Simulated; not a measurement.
Reactions of C2H4N2O, SMILES `NC1(O)C=N1`.

Isolated molecules relaxed with PBE0-D4/def2-TZVP; ΔE leaves out vibrations. CBS: MP2 limit from def2 TZ/QZ plus the TZ coupled-cluster correction, frozen cores. This one scheme is used for every species, atoms too. Functionals use def2-TZVPP. Open shells (•) are unrestricted, without spin–orbit coupling. Spin–orbit coupling would lower the free atoms: a little for C, O. One conformer a species, not always the lowest.

| reaction | CCSD(T)/CBS(def2) (kcal/mol) |
| --- | --- |
| `NC1(O)C=N1` → 2 C• + 4 H• + 2 N• + O• | 845.8 |
| `NC1(O)C=N1` + CH₃NH₂ → `CNC1(O)C=N1` + NH₃ | ? |
| `NC1(O)C=N1` + H₂O → `OC1(O)C=N1` + NH₃ | 1.6 |
| `NC1(O)C=N1` → `N=C=C(N)O` | -1.7 |
| `NC1(O)C=N1` + H–F → `NC1(F)C=N1` + H₂O | 0.5 |

(1) Fill in the missing values. (An estimate is asked.)

Largest T1 diagnostic: 0.014, for `N=C=C(N)O`.

## Answers

(1) Computed: `NC1(O)C=N1` + CH₃NH₂ → `CNC1(O)C=N1` + NH₃: -2.9 kcal/mol.

Wall times of runs on species here: PBE0-D4/def2-TZVP vibrational analysis (8 runs), 0.8 s to 2 min each. They ran on 2 threads of various AMD EPYC, Arm Neoverse and Intel Xeon processors (where recorded). Some shared hosts; development build.
